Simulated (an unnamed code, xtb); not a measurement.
## Ranking isomers of CH5NOS

8 gas-phase structures of CH5NOS, found in a search over its isomers (lower ones may exist). Each was relaxed with GFN2-xTB; where two conformers were screened, the lower at r2SCAN-D4/def2-SVP//GFN2-xTB is listed:

A. `NSCO`, a singlet
B. `COSN`, a singlet
C. `N[C@H](O)S`, a singlet
D. `C[S@](N)=O`, a singlet
E. `CN[SH]=O`, a singlet
F. `OCNS`, a singlet
G. `NCSO`, a singlet
H. `NCOS`, a singlet

Problem. Which do you expect lowest at r2SCAN-D4/def2-SVP//GFN2-xTB, and how would the others follow?

Solution. Calculated order at r2SCAN-D4/def2-SVP//GFN2-xTB: C (0.0), A (12.4), F (13.7), G (17.9), H (20.6), B (24.5), D (30.7), E (41.3) kcal/mol.

Energies above the lowest of each column, in kcal/mol; the last columns are at r2SCAN-D4/def2-SVP geometries and were run for some of them only (a dash: not run or not comparable):

```tsv
structure	GFN2-xTB	HF/STO-3G	r2SCAN-D4/def2-SVP//GFN2-xTB	r2SCAN-D4/def2-SVP	CCSD(T)/def2-TZVP
C	0.0	0.0	0.0	0.0	0.0
A	8.2	0.3	12.4	12.8	10.3
F	2.8	3.5	13.7	13.9	12.1
G	7.9	10.1	17.9	17.9	–
H	7.2	7.3	20.6	–	–
B	9.7	10.4	24.5	–	–
D	7.2	100.0	30.7	–	–
E	11.7	112.3	41.3	–	–
```

Every level run on C puts it lowest or level with the lowest. Some further structures that were screened fall inside this span and aren't listed. Flexible structures stand in one conformer each, not always the lowest. Frequencies (r2SCAN-D4/def2-SVP) were run for A, C, F alone.

Over these structures GFN2-xTB departs from r2SCAN-D4/def2-SVP//GFN2-xTB by 7.0 kcal/mol on average once a common shift is removed. The r2SCAN-D4/def2-SVP//GFN2-xTB energy: about 1.2 s on a shared host (unnamed code, xtb 6.7.1).

Hardware for the timed runs behind this: 2 threads of Arm Neoverse V2. The machines were shared with other jobs. The unnamed code was a development build.
